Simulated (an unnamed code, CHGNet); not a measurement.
## LiTaO3 (R3c, No. 161): properties by level of theory

```csv
level (code),equilibrium lattice constant a (Å),c axis length (Å)
CHGNet 0.3.0,5.210,13.958
PBEsol (unnamed code),5.139,13.765
PBE-D3(BJ) (unnamed code),5.139,13.823
```

The unnamed code's density-functional and Hartree–Fock values are scalar-relativistic unless marked +SOC, with PAW data made under PBE.

The computed numbers hold no vibrational or temperature effects.

The unnamed code is a quantum-chemistry and plane-wave program.
